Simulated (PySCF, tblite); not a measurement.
# H₃OF₂−, an ion with solvent molecules as drawn: NMR shifts, interaction energy, infrared bands, spin-spin couplings and electronic excitations, part 3 of 4

tblite 0.8.0 and PySCF 2.14.0. Atoms count from 0, parts from 1. Earlier steps stand in the parts before.

## 7. Counterpoise and decomposition: MP2/aug-cc-pVTZ

The job: settings as JSON, then the geometry in Å.

```
{"job": {"kind": "inter", "xc": "MP2", "basis": "aug-cc-pVTZ"}, "charge": -1, "multiplicity": 1, "parts": [{"atoms": "0-1", "charge": -1, "multiplicity": 1}, {"atoms": "2-3", "charge": 0, "multiplicity": 1}, {"atoms": "4-5", "charge": 0, "multiplicity": 1}]}
O      1.623785    -1.532894     0.554751
H      2.087317    -0.678404     0.511906
F      1.207144    -0.285459     2.992212
H      1.273012    -1.448289     1.458820
F      2.474013     0.927120     1.531267
H      1.845747     0.360369     2.296995
```

With the program's defaults for keys left out, this is: MP2/aug-cc-pVTZ interaction energy, counterpoise and uncorrected, gas phase.

Standard output:

```text
part 1, own basis, geometry of the cluster
final grid: 16584 points
cycle   1  E = -75.2766364588  dE = -2.261e-01  |g| = 7.770e-01  |ddm| = 2.012e+00
cycle   2  E = -75.2930811025  dE = -1.644e-02  |g| = 8.021e-01  |ddm| = 1.446e+00
cycle   3  E = -75.4115870160  dE = -1.185e-01  |g| = 2.035e-02  |ddm| = 7.099e-01
cycle   4  E = -75.4116914518  dE = -1.044e-04  |g| = 8.581e-03  |ddm| = 3.072e-02
cycle   5  E = -75.4117079444  dE = -1.649e-05  |g| = 1.407e-03  |ddm| = 1.170e-02
cycle   6  E = -75.4117089397  dE = -9.954e-07  |g| = 3.781e-04  |ddm| = 3.245e-03
cycle   7  E = -75.4117090262  dE = -8.649e-08  |g| = 7.391e-05  |ddm| = 1.153e-03
cycle   8  E = -75.4117090318  dE = -5.598e-09  |g| = 2.087e-05  |ddm| = 2.652e-04
cycle   9  E = -75.4117090323  dE = -4.912e-10  |g| = 3.329e-06  |ddm| = 8.028e-05
converged SCF energy = -75.4117090323

part 2, own basis, geometry of the cluster
final grid: 16976 points
cycle   1  E = -99.6792762716  dE = -2.752e-01  |g| = 6.712e-01  |ddm| = 1.752e+00
cycle   2  E = -99.6296494978  dE =  4.963e-02  |g| = 1.056e+00  |ddm| = 1.606e+00
cycle   3  E = -99.8088654705  dE = -1.792e-01  |g| = 9.323e-02  |ddm| = 8.028e-01
cycle   4  E = -99.8120120572  dE = -3.147e-03  |g| = 6.400e-02  |ddm| = 1.283e-01
cycle   5  E = -99.8134853288  dE = -1.473e-03  |g| = 1.108e-02  |ddm| = 1.083e-01
cycle   6  E = -99.8135783837  dE = -9.305e-05  |g| = 1.904e-03  |ddm| = 3.259e-02
cycle   7  E = -99.8135801250  dE = -1.741e-06  |g| = 4.213e-04  |ddm| = 3.897e-03
cycle   8  E = -99.8135801660  dE = -4.096e-08  |g| = 2.324e-05  |ddm| = 7.516e-04
cycle   9  E = -99.8135801665  dE = -5.172e-10  |g| = 3.870e-06  |ddm| = 7.704e-05
converged SCF energy = -99.8135801665

part 3, own basis, geometry of the cluster
final grid: 16976 points
cycle   1  E = -99.9734010164  dE = -3.154e-01  |g| = 4.547e-01  |ddm| = 1.805e+00
cycle   2  E = -100.0006098618  dE = -2.721e-02  |g| = 3.471e-01  |ddm| = 7.243e-01
cycle   3  E = -100.0160928099  dE = -1.548e-02  |g| = 3.085e-02  |ddm| = 2.912e-01
cycle   4  E = -100.0165009311  dE = -4.081e-04  |g| = 1.287e-02  |ddm| = 4.816e-02
cycle   5  E = -100.0165936847  dE = -9.275e-05  |g| = 2.879e-03  |ddm| = 2.816e-02
cycle   6  E = -100.0166001520  dE = -6.467e-06  |g| = 4.783e-04  |ddm| = 8.227e-03
cycle   7  E = -100.0166002937  dE = -1.417e-07  |g| = 4.091e-05  |ddm| = 1.255e-03
cycle   8  E = -100.0166002942  dE = -5.345e-10  |g| = 4.193e-06  |ddm| = 6.589e-05
converged SCF energy = -100.0166002942

part 1, own basis, relaxed alone
final grid: 16584 points
cycle   1  E = -75.2776682739  dE = -2.185e-01  |g| = 7.763e-01  |ddm| = 2.026e+00
cycle   2  E = -75.2952992551  dE = -1.763e-02  |g| = 7.973e-01  |ddm| = 1.445e+00
cycle   3  E = -75.4120215729  dE = -1.167e-01  |g| = 2.013e-02  |ddm| = 7.071e-01
cycle   4  E = -75.4121232526  dE = -1.017e-04  |g| = 8.533e-03  |ddm| = 3.021e-02
cycle   5  E = -75.4121391677  dE = -1.592e-05  |g| = 1.376e-03  |ddm| = 1.151e-02
cycle   6  E = -75.4121400575  dE = -8.898e-07  |g| = 3.127e-04  |ddm| = 3.154e-03
cycle   7  E = -75.4121401156  dE = -5.805e-08  |g| = 4.741e-05  |ddm| = 1.052e-03
cycle   8  E = -75.4121401176  dE = -2.035e-09  |g| = 1.452e-05  |ddm| = 1.904e-04
cycle   9  E = -75.4121401178  dE = -2.186e-10  |g| = 3.327e-06  |ddm| = 5.410e-05
converged SCF energy = -75.4121401178

part 2, own basis, relaxed alone
final grid: 16976 points
cycle   1  E = -100.0335186255  dE = -1.661e-01  |g| = 4.000e-01  |ddm| = 1.982e+00
cycle   2  E = -100.0541520513  dE = -2.063e-02  |g| = 2.352e-01  |ddm| = 6.587e-01
cycle   3  E = -100.0607875860  dE = -6.636e-03  |g| = 2.344e-02  |ddm| = 2.188e-01
cycle   4  E = -100.0609002620  dE = -1.127e-04  |g| = 6.204e-03  |ddm| = 2.903e-02
cycle   5  E = -100.0609156748  dE = -1.541e-05  |g| = 1.498e-03  |ddm| = 1.186e-02
cycle   6  E = -100.0609169924  dE = -1.318e-06  |g| = 2.369e-04  |ddm| = 4.197e-03
cycle   7  E = -100.0609170285  dE = -3.611e-08  |g| = 2.123e-05  |ddm| = 8.255e-04
cycle   8  E = -100.0609170287  dE = -2.220e-10  |g| = 2.366e-06  |ddm| = 4.897e-05
converged SCF energy = -100.0609170287

part 3, own basis, relaxed alone: E = -100.0609170287 (as before)

cluster
final grid: 5120 points
cycle   1  E = -275.6084576603  dE = -3.886e-01  |g| = 2.952e-01  |ddm| = 2.764e+00
cycle   2  E = -275.6507929753  dE = -4.234e-02  |g| = 1.175e-01  |ddm| = 5.961e-01
cycle   3  E = -275.6592163412  dE = -8.423e-03  |g| = 4.461e-02  |ddm| = 2.837e-01
cycle   4  E = -275.6600179005  dE = -8.016e-04  |g| = 1.741e-02  |ddm| = 8.761e-02
cycle   5  E = -275.6601199026  dE = -1.020e-04  |g| = 3.945e-03  |ddm| = 3.064e-02
cycle   6  E = -275.6601275275  dE = -7.625e-06  |g| = 9.466e-04  |ddm| = 1.010e-02
cycle   7  E = -275.6601277991  dE = -2.716e-07  |g| = 3.991e-04  |ddm| = 1.809e-03
cycle   8  E = -275.6601278390  dE = -3.991e-08  |g| = 7.517e-05  |ddm| = 6.892e-04
cycle   9  E = -275.6601278414  dE = -2.405e-09  |g| = 1.736e-05  |ddm| = 1.821e-04
cycle  10  E = -275.6601278415  dE = -1.296e-10  |g| = 5.041e-06  |ddm| = 3.829e-05
converged SCF energy = -275.6601278415

part 1 in the basis of the cluster
final grid: 5120 points
cycle   1  E = -75.4118570765  dE = -1.304e-04  |g| = 2.761e-03  |ddm| = 2.901e-01
cycle   2  E = -75.4118625200  dE = -5.444e-06  |g| = 6.601e-04  |ddm| = 4.326e-02
cycle   3  E = -75.4118632977  dE = -7.777e-07  |g| = 3.842e-04  |ddm| = 1.414e-02
cycle   4  E = -75.4118633803  dE = -8.261e-08  |g| = 1.320e-04  |ddm| = 2.647e-03
cycle   5  E = -75.4118634140  dE = -3.367e-08  |g| = 4.341e-05  |ddm| = 2.740e-03
cycle   6  E = -75.4118634168  dE = -2.821e-09  |g| = 1.020e-05  |ddm| = 2.906e-04
cycle   7  E = -75.4118634169  dE = -1.176e-10  |g| = 2.083e-06  |ddm| = 6.749e-05
converged SCF energy = -75.4118634169

part 2 in the basis of the cluster
final grid: 5120 points
cycle   1  E = -99.8138809475  dE = -3.050e-04  |g| = 4.024e-03  |ddm| = 3.712e-01
cycle   2  E = -99.8138846991  dE = -3.752e-06  |g| = 5.211e-04  |ddm| = 4.314e-02
cycle   3  E = -99.8138847819  dE = -8.285e-08  |g| = 1.793e-04  |ddm| = 6.252e-03
cycle   4  E = -99.8138847876  dE = -5.610e-09  |g| = 8.052e-05  |ddm| = 3.281e-04
cycle   5  E = -99.8138847890  dE = -1.405e-09  |g| = 1.689e-05  |ddm| = 2.423e-04
cycle   6  E = -99.8138847892  dE = -2.008e-10  |g| = 3.844e-06  |ddm| = 6.574e-05
converged SCF energy = -99.8138847892

part 3 in the basis of the cluster
final grid: 5120 points
cycle   1  E = -100.0168575650  dE = -2.541e-04  |g| = 3.838e-03  |ddm| = 4.346e-01
cycle   2  E = -100.0168612576  dE = -3.693e-06  |g| = 5.067e-04  |ddm| = 5.196e-02
cycle   3  E = -100.0168613375  dE = -7.988e-08  |g| = 3.637e-05  |ddm| = 7.739e-03
cycle   4  E = -100.0168613381  dE = -6.367e-10  |g| = 9.015e-06  |ddm| = 2.629e-04
converged SCF energy = -100.0168613381

Interaction energy (kcal/mol)
  counterpoise     -221.959
  uncorrected      -225.837
  dispersion part     0.000
  deformation       143.717
  binding           -78.242

Decomposition of the uncorrected value (kcal/mol)
  electrostatic    -156.244
  Pauli             170.107
  orbital          -276.301
  dispersion          0.000
  correlation        36.601

Charge of each part in the cluster: -0.658 -0.199 -0.143
```

Run time: 3.2 s. Hardware: 1 thread of Arm Neoverse V2, shared host; peak memory 0.42 GiB.

Counterpoise interaction energy: -222.0 kcal/mol.

At this geometry H3 has moved to O0 of another part (0.97 Å), so this energy is mostly that of cutting a chemical bond between strained fragments, not an intermolecular interaction.

## 8. Infrared spectrum: PBE0-D3(BJ)/def2-SVPD

The job: settings as JSON, then the geometry in Å.

```
{"job": {"kind": "irdft", "xc": "PBE0", "basis": "def2-SVPD", "disp": "d3bj", "grid": 2}, "charge": -1, "multiplicity": 1, "parts": [{"atoms": "0-1", "charge": -1, "multiplicity": 1}, {"atoms": "2-3", "charge": 0, "multiplicity": 1}, {"atoms": "4-5", "charge": 0, "multiplicity": 1}]}
O      1.623785    -1.532894     0.554751
H      2.087317    -0.678404     0.511906
F      1.207144    -0.285459     2.992212
H      1.273012    -1.448289     1.458820
F      2.474013     0.927120     1.531267
H      1.845747     0.360369     2.296995
```

Method: PBE0-D3(BJ)/def2-SVPD harmonic vibrations by differences of gradients, gas phase.

Standard output:

```text
coarse grid: 5120 points
cycle   1  E = -276.1605479841  dE = -2.397e-01  |g| = 9.364e-01  |ddm| = 1.812e+00
cycle   2  E = -275.9706170205  dE =  1.899e-01  |g| = 1.425e+00  |ddm| = 1.436e+00
cycle   3  E = -276.3190930395  dE = -3.485e-01  |g| = 2.527e-02  |ddm| = 8.580e-01
cycle   4  E = -276.3192213872  dE = -1.283e-04  |g| = 7.505e-03  |ddm| = 2.523e-02
cycle   5  E = -276.3192309491  dE = -9.562e-06  |g| = 1.576e-03  |ddm| = 7.042e-03
final grid: 50536 points
cycle   6  E = -276.3623267672  dE = -2.951e-05  |g| = 6.521e-03  |ddm| = 3.331e-02
cycle   7  E = -276.3623199025  dE =  6.865e-06  |g| = 9.073e-03  |ddm| = 8.743e-03
cycle   8  E = -276.3623340001  dE = -1.410e-05  |g| = 2.570e-04  |ddm| = 5.165e-03
cycle   9  E = -276.3623340045  dE = -4.476e-09  |g| = 2.016e-04  |ddm| = 2.538e-04
cycle  10  E = -276.3623340114  dE = -6.848e-09  |g| = 3.270e-05  |ddm| = 1.278e-04
cycle  11  E = -276.3623340116  dE = -1.817e-10  |g| = 6.636e-06  |ddm| = 2.376e-05
converged SCF energy = -276.3623340116

mode    cm-1     km/mol
  1     -33.1     20.33
  2     221.1     25.48
  3     391.4    165.59
  4     442.5      0.06
  5     630.9      1.32
  6     742.3    135.32
  7    1289.9     87.13
  8    1365.6    190.38
  9    1384.4   2531.82
 10    1720.8    158.67
 11    3713.8    292.51
 12    3728.4    238.59
```

It took 61 s on 1 thread of Arm Neoverse V2, shared host; peak memory 0.47 GiB.

The strongest bands and the atoms that carry them:

| cm⁻¹ | km/mol | atoms |
| --- | --- | --- |
| 391 | 165.6 | H1 45 %, H3 45 % |
| 1366 | 190.4 | H5 93 % |
| 1384 | 2531.8 | H5 95 % |
| 1721 | 158.7 | H3 45 %, H1 44 % |
| 3714 | 292.5 | H3 72 %, H1 24 % |
| 3728 | 238.6 | H1 71 %, H3 22 % |

Strongest bands of the parts alone (cm⁻¹, km/mol): part 1: 3843 (60); part 2: 4151 (127); part 3: 4151 (127).

On forming the cluster at 298.15 K and 1 atm (harmonic, kcal/mol): zero-point energy +4.98, all enthalpy terms beyond the electronic energy +2.00, −TΔS +17.40. 1 imaginary mode is left out of these sums, so they are rough.

## 9. Indirect couplings: B3LYP/aug-pcJ-1

The job: settings as JSON, then the geometry in Å.

```
{"job": {"kind": "j", "xc": "B3LYP", "basis": "aug-pcJ-1"}, "charge": -1, "multiplicity": 1, "parts": [{"atoms": "0-1", "charge": -1, "multiplicity": 1}, {"atoms": "2-3", "charge": 0, "multiplicity": 1}, {"atoms": "4-5", "charge": 0, "multiplicity": 1}]}
O      1.623785    -1.532894     0.554751
H      2.087317    -0.678404     0.511906
F      1.207144    -0.285459     2.992212
H      1.273012    -1.448289     1.458820
F      2.474013     0.927120     1.531267
H      1.845747     0.360369     2.296995
```

Level: B3LYP/aug-pcJ-1 indirect spin-spin coupling, non-relativistic, gas phase.

Standard output:

```text
coarse grid: 5120 points
cycle   1  E = -276.6299720558  dE = -2.009e-01  |g| = 1.070e+00  |ddm| = 1.463e+00
cycle   2  E = -276.2773022001  dE =  3.527e-01  |g| = 1.851e+00  |ddm| = 1.712e+00
cycle   3  E = -276.8188100705  dE = -5.415e-01  |g| = 3.667e-02  |ddm| = 1.089e+00
cycle   4  E = -276.8190577398  dE = -2.477e-04  |g| = 1.524e-02  |ddm| = 3.704e-02
cycle   5  E = -276.8190889163  dE = -3.118e-05  |g| = 6.434e-03  |ddm| = 1.206e-02
cycle   6  E = -276.8190953417  dE = -6.425e-06  |g| = 1.750e-03  |ddm| = 3.929e-03
final grid: 50536 points
cycle   7  E = -276.8567244351  dE = -1.316e-04  |g| = 8.919e-03  |ddm| = 2.727e-02
cycle   8  E = -276.8567069998  dE =  1.744e-05  |g| = 1.438e-02  |ddm| = 1.135e-02
cycle   9  E = -276.8567353523  dE = -2.835e-05  |g| = 4.150e-04  |ddm| = 7.176e-03
cycle  10  E = -276.8567353451  dE =  7.199e-09  |g| = 4.441e-04  |ddm| = 4.449e-04
cycle  11  E = -276.8567353768  dE = -3.172e-08  |g| = 2.300e-05  |ddm| = 2.593e-04
cycle  12  E = -276.8567353769  dE = -6.679e-11  |g| = 1.128e-05  |ddm| = 1.803e-05
converged SCF energy = -276.8567353769

Indirect spin-spin couplings (Hz)
  i      j    bonds     total        FC       PSO       DSO        SD
  0 O    1 H    1    -75.127   -64.278   -10.281    -0.189    -0.379
  0 O    2 F   99     13.124     5.883     7.848     0.027    -0.635
  0 O    3 H    1    -75.203   -64.488   -10.158    -0.190    -0.368
  0 O    4 F   99     13.007     5.970     7.608     0.028    -0.598
  1 H    2 F   99     -2.685    -1.685    -0.804     0.406    -0.602
  1 H    3 H    2    -13.396   -15.271     4.644    -3.969     1.200
  1 H    4 F   99    -20.918   -21.326    -3.550     3.094     0.864
  2 F    3 H   99    -22.209   -22.623    -3.655     3.139     0.930
  2 F    4 F   99    -10.588   211.907  -251.944    -0.263    29.713
  2 F    5 H   99     35.646    15.143    22.249     4.360    -6.105
  3 H    4 F   99     -2.549    -1.584    -0.799     0.419    -0.585
  4 F    5 H    1     38.730    17.716    22.846     4.337    -6.169

== part 1 alone, relaxed ==
coarse grid: 1712 points
cycle   1  E = -75.5559182586  dE =  4.895e-02  |g| = 1.057e+00  |ddm| = 8.511e-01
cycle   2  E = -71.9786200561  dE =  3.577e+00  |g| = 3.047e+00  |ddm| = 1.151e+01
cycle   3  E = -75.7600959418  dE = -3.781e+00  |g| = 3.474e-01  |ddm| = 1.150e+01
cycle   4  E = -75.7950664941  dE = -3.497e-02  |g| = 5.127e-02  |ddm| = 3.315e-01
cycle   5  E = -75.7955333876  dE = -4.669e-04  |g| = 1.710e-02  |ddm| = 4.050e-02
cycle   6  E = -75.7955867853  dE = -5.340e-05  |g| = 6.358e-03  |ddm| = 1.109e-02
cycle   7  E = -75.7955934431  dE = -6.658e-06  |g| = 2.713e-03  |ddm| = 2.352e-03
final grid: 16584 points
cycle   8  E = -75.8122271114  dE = -2.947e-05  |g| = 8.506e-03  |ddm| = 9.172e-03
cycle   9  E = -75.8121608532  dE =  6.626e-05  |g| = 2.047e-02  |ddm| = 1.447e-02
cycle  10  E = -75.8122393416  dE = -7.849e-05  |g| = 6.940e-04  |ddm| = 1.098e-02
cycle  11  E = -75.8122394383  dE = -9.665e-08  |g| = 4.640e-05  |ddm| = 4.106e-04
cycle  12  E = -75.8122394388  dE = -4.883e-10  |g| = 6.696e-06  |ddm| = 3.888e-05
converged SCF energy = -75.8122394388

Indirect spin-spin couplings (Hz)
  i      j    bonds     total        FC       PSO       DSO        SD
  0 O    1 H    1    -63.139   -36.745   -21.358    -0.072    -4.964

== part 2 alone, relaxed ==
coarse grid: 1712 points
cycle   1  E = -100.4087641039  dE = -3.910e-02  |g| = 4.902e-01  |ddm| = 7.061e-01
cycle   2  E = -100.3558755606  dE =  5.289e-02  |g| = 8.050e-01  |ddm| = 6.566e-01
cycle   3  E = -100.4472790691  dE = -9.140e-02  |g| = 2.366e-02  |ddm| = 3.850e-01
cycle   4  E = -100.4473650167  dE = -8.595e-05  |g| = 4.604e-03  |ddm| = 1.176e-02
cycle   5  E = -100.4473674046  dE = -2.388e-06  |g| = 3.746e-04  |ddm| = 1.369e-03
final grid: 16976 points
cycle   6  E = -100.4538211256  dE = -4.306e-05  |g| = 2.497e-03  |ddm| = 5.795e-03
cycle   7  E = -100.4538203259  dE =  7.997e-07  |g| = 3.440e-03  |ddm| = 2.450e-03
cycle   8  E = -100.4538218999  dE = -1.574e-06  |g| = 1.871e-04  |ddm| = 1.573e-03
cycle   9  E = -100.4538219039  dE = -4.063e-09  |g| = 1.251e-05  |ddm| = 6.246e-05
cycle  10  E = -100.4538219040  dE = -2.885e-11  |g| = 2.434e-06  |ddm| = 7.572e-06
converged SCF energy = -100.4538219040

Indirect spin-spin couplings (Hz)
  i      j    bonds     total        FC       PSO       DSO        SD
  0 F    1 H    1    439.103   239.837   198.486     0.145     0.636
```

It took 6.8 s on 1 thread of Arm Neoverse V2, shared host; peak memory 0.6 GiB.


A choice of the couplings up to four bonds, sorted by the number of bonds; isotopes 19F, 1H, 17O:

| pair | bonds | J (Hz) | Fermi contact (Hz) |
| --- | --- | --- | --- |
| O0–H3 | 1 | -75.2 | -64.5 |
| O0–H1 | 1 | -75.1 | -64.3 |
| F4–H5 | 1 | 38.7 | 17.7 |
| H1–H3 | 2 | -13.4 | -15.3 |

Quadrupole couplings from the field gradients of the same density:

| atom | isotope | eQq/h (MHz) | η |
| --- | --- | --- | --- |
| O0 | 17O | 9.058 | 0.80 |

[end of part 3 of 4]
